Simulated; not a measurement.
Wavefunction ladder for `FC1CCOC1`

Z-matrix (Å, degrees):
```
C
C 1 1.528
C 1 1.516 2 103.2
F 1 1.388 2 109.9 3 -117.2
H 1 1.092 2 114.0 3 123.1
C 2 1.534 1 103.8 3 6.7
H 2 1.090 1 112.1 3 -114.8
H 2 1.090 1 108.2 3 126.0
O 3 1.407 1 105.5 2 -28.9
H 3 1.090 1 112.5 2 -147.9
H 3 1.102 1 109.5 2 90.4
H 6 1.090 2 113.7 1 135.7
H 6 1.100 2 110.7 1 -101.9
```

Charge 0, multiplicity 1. The geometry is a stationary point of PBE0-D4/def2-TZVP. Frozen core, restricted reference. CBS rows extrapolate triple and quadruple zeta; past MP2 they add the triple-zeta difference.

| basis | HF (Eh) | MP2 corr. | CCSD corr. | (T) | CCSD(T) total |
| --- | --- | --- | --- | --- | --- |
| def2-TZVPP | ? | -1.15367 | -1.19067 | ? | ? |
| def2-QZVPP | -329.98071 | ? | – | – | – |
| CBS(def2) | -329.98275 | ? | -1.34066 | as TZ | ? |

Task: Fill in the withheld values. (Best estimate.)

Result: the program gave: def2-TZVPP HF (Eh): -329.96591; def2-TZVPP (T): -0.04558; def2-TZVPP CCSD(T) total: -331.20216; def2-QZVPP MP2 corr.: -1.23983; CBS(def2) MP2 corr.: -1.30366; CBS(def2) CCSD(T) total: -331.36899.

Wall-clock times of runs on this molecule (13 atoms): PBE0-D4/def2-TZVPP single point, 2.7 s; MP2/def2-QZVPP single point, 21 s; PBE0-D4/def2-TZVP relaxation, 46 s; CCSD(T)/def2-TZVPP single point, 2.8 min. They ran on 4 threads of Intel Xeon 6975P-C. The hosts were shared with other jobs. The program was a development build.
